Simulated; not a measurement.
Eight cases of atomisation energy with Al to Br (electronic energies, kcal/mol), geometries: B3LYP-D3(BJ)/def2-TZVP. Functionals by the program in def2-TZVPD; columns hold the difference against the high level (AFQMC by cisd_afqmc): A = CCSD(T)/CBS(cc-pV(Q+d)Z,cc-pV(5+d)Z) + [CCSDT(Q) - CCSD(T)]/cc-pV(5+d)Z + [CCSDTQ - CCSDT(Q)]/cc-pV(T+d)Z + core + X2C; B = CCSD(T)/CBS(cc-pV(T+d)Z,cc-pV(Q+d)Z) + [CCSDT(Q) - CCSD(T)]/cc-pV(D+d)Z + core + X2C; C = CCSD(T)/CBS(cc-pVQZ,cc-pV5Z) + [CCSDT(Q) - CCSD(T)]/cc-pV5Z + [CCSDTQ - CCSDT(Q)]/cc-pVTZ; D = CCSD(T)/CBS(cc-pVQZ,cc-pV5Z) + [CCSDT(Q) - CCSD(T)]/cc-pVDZ; E = CCSD(T)/CBS(cc-pVQZ,cc-pV5Z) + [CCSDT(Q) - CCSD(T)]/cc-pVQZ + [CCSDTQ - CCSDT(Q)]/cc-pVDZ; F = CCSD(T)/CBS(cc-pVQZ,cc-pV5Z) + [CCSDT(Q) - CCSD(T)]/cc-pVTZ + [CCSDTQ - CCSDT(Q)]/cc-pVDZ; G = CCSD(T)/CBS(cc-pVTZ,cc-pVQZ) + [CCSDT(Q) - CCSD(T)]/cc-pVDZ. The cases were drawn at random from those of this class that have a high level and all functionals, leaving out states under which another spin lies or may lie. Left out are anions, K, Ca, elements past Kr, ionisation of Li, Na and Mg, pi-pi* triplets of linear molecules and other triplets made from a closed-shell parent. Runs that doubt their state, and full CI more than 15 mEh from coupled cluster, are set aside; a case stays where another high level and all functionals remain. AFQMC serves as high level only in triple zeta or larger, with a steady walk, a bar under 0.8 kcal/mol and agreement with other high levels or trials where they ran; where none ran, an unstable determinant or (outside 3d species) a high T1 diagnostic also bars it, so strongly correlated cases are thinned. No case was kept or dropped by the size of a functional's miss. Each difference is the functional minus the high level; affinities count positive where energy is released, gaps as the second state minus the first. Open shells are spin-unrestricted; no spin-orbit coupling. Cores are frozen in correlated methods (noble-gas shells, and filled d and f shells in the p block). Rows without X2C or -DK are non-relativistic. CBS(X,Y): correlation extrapolated as X^-3, Hartree-Fock from the larger set (Q,5: extrapolated as (X+1)exp(-9√X)). A bracket is a step between two methods taken in the basis named. Functionals run without relativity, which enters their misses. 'core' is core correlation in cc-pwCVTZ (1s frozen past Ne), 'X2C' scalar relativity in cc-pVTZ-DK, both at CCSD(T). For partners of very few electrons the exact lower level stands in for a higher one. Spin-orbit terms, left out, reach several kcal/mol for Br and I, and more for heavier atoms.

```tsv
case	level	value
CBr2F2 (SMILES FC(Br)(F)Br)	G	363.5
H2Se (SMILES [SeH2])	C	163.3
Ge2 (SMILES [Ge]=[Ge], triplet)	E	66.1
H4BPO2 (phosphanylboronic acid, SMILES OB(O)P)	B	714.6
BH2Se (SMILES [SeH][BH], doublet)	F	242.8
H2S (sulfane, SMILES S)	A	183.6
BHSCl (SMILES [S]BCl, doublet)	B	297.0
CBrF3 (bromo(trifluoro)methane, SMILES FC(F)(Br)F)	D	419.8
```

Predict the difference of PBE, wB97M-V, r2SCAN for each case and sum up.


```tsv
case	PBE	wB97M-V	r2SCAN
CBr2F2 (SMILES FC(Br)(F)Br)	25.9	0.0	8.3
H2Se (SMILES [SeH2])	-0.5	-1.3	0.0
Ge2 (SMILES [Ge]=[Ge], triplet)	8.4	-1.8	6.2
H4BPO2 (phosphanylboronic acid, SMILES OB(O)P)	9.0	2.0	-1.2
BH2Se (SMILES [SeH][BH], doublet)	9.8	0.4	11.2
H2S (sulfane, SMILES S)	-1.6	0.8	-1.6
BHSCl (SMILES [S]BCl, doublet)	10.4	3.8	8.7
CBrF3 (bromo(trifluoro)methane, SMILES FC(F)(Br)F)	25.5	0.3	6.2
```
PBE: mean +10.9, mean absolute 11.4, median absolute 9.4, largest +25.9; wB97M-V: mean +0.5, mean absolute 1.3, median absolute 1.1, largest +3.8; r2SCAN: mean +4.7, mean absolute 5.4, median absolute 6.2, largest +11.2 kcal/mol. PBE lies above in 6 and below in 2 of the eight.
